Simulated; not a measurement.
**Scan of [NH₂···H···CN], doublet**

Starting geometry:

```tsv
atom	x (Å)	y (Å)	z (Å)
N	-2.0136	-0.0132	-0.0206
H	-2.3109	0.9546	-0.0206
H	-2.3109	-0.4155	0.8596
H	-1.0012	-0.0132	-0.0206
N	1.8374	-0.0132	-0.0206
C	0.6774	-0.0132	-0.0206
```

From there H4 is moved from one fragment to the other while all else, the fragments' distance too, stays fixed; atoms are numbered as listed. Energies are in eV, counted from the starting geometry at the same level.

Basis cc-pVDZ. Correlated methods freeze the noble-gas cores. Prefix R: restricted or restricted open-shell reference; prefix U: unrestricted.

Unrestricted rows (U) aren't spin-pure: their determinants' ⟨S²⟩ exceeds S(S+1) by up to 0.36, so they mix in states of higher spin, at the starting point too. For open shells CISD is restricted-active-space CI with the open shells as a complete middle space. A value is left out where its run failed or describes another state than the reference as far as symmetry and spin tell, or, spin-broken singlets apart, can't be checked.

Full CI isn't at hand for all of this; UCCSDT(Q) serves as the reference, and is uncertain by about the last step of the cluster series. The frozen core follows each run's orbitals, which can shift R against U totals by a few meV.

```
distance N1-H4 (Å)  UCCSDT(Q)  error UHF  error UMP2  error CISD  error BCCD(T)  error RCCSDT  error UCCSDT
             1.012      0.000      0.000       0.000       0.000          0.000         0.000         0.000
             1.097          –          –           –           –              –             –             –
             1.265     -0.145     -0.067      -0.605      -0.099         -0.012        -0.004        -0.008
             1.433     -0.550     -0.292      -0.751      -0.286         -0.023        -0.012        -0.015
             1.601     -0.846     -0.461      -0.813      -0.377         -0.027        -0.014        -0.017
```

Errors are those of relative energies. In total energy the starting point itself misses UCCSDT(Q) by: UHF 13.495, UMP2 2.039, CISD 2.302, BCCD(T) 0.090, RCCSDT 0.062, UCCSDT 0.064 eV.

Spread of the error over the points with a reference, to 1.601 Å (largest less smallest): RCCSDT 0.014, UCCSDT 0.017, BCCD(T) 0.027, CISD 0.377, UHF 0.461, UMP2 0.813 eV.

Cost: 80 timed runs behind this (inputs of 6 atoms) took 0.73 to 27 s of wall time each (median 4.8 s), on 1 to 2 threads of AMD EPYC 7R13, plus one NVIDIA H100 GPU for 15 of the runs. Of these: BCCD(T)/cc-pVDZ (5 runs), 4.1 to 19 s each on one thread; CCSDT(Q)/cc-pVDZ (10 runs), 9 to 13 s each on one NVIDIA H100 GPU, with 2 threads; CCSD(T)/cc-pVDZ (10 runs), 13 to 27 s each on one thread. Launch command of the longest: `dft run in.yaml --threads 1 --pin off --events-out ev --progress --plain --max-ram 2816MiB --backend cpu`. Each time covers all that its run computed. The hosts and some GPUs were shared, so the times are rough. The program was a development build.
